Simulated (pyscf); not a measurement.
Elementary routes open to `[OH][Si]([Cl])([Cl])[Cl]` + `[H]` [doublet] in the gas phase (doublet surface):
A. `[O][Si]([Cl])([Cl])[Cl]` [doublet] + `[H][H]` (H–O broken; H–H formed)
B. `[OH][Si]([Cl])[Cl]` [doublet] + `[ClH]` (Cl–Si broken; Cl–H formed)

Single points on ωB97X-D3(BJ)/def2-SVP structures (PySCF, gas phase).

Q: Rank the routes by free-energy barrier at 1200 K, lowest first, for ωB97M-D3(BJ)/def2-TZVP energies (ideal gas, 1 atm, RRHO with modes under 100 cm⁻¹ raised to 100, one conformer, R ln 2 for chiral ones without a mode under 150 cm⁻¹).

A: A (199.2 kJ/mol), B (205.4 kJ/mol)

Route A is the fastest of these, ahead of the next by 6.2 kJ/mol. The most stable products are those of B (ΔG = -0.1 kJ/mol), whose barrier is 6.2 kJ/mol higher: the kinetic and the thermodynamic product differ. At 298 K A is still the fastest. Only these routes are compared; each barrier is that of the saddle found, and lower ones may exist.
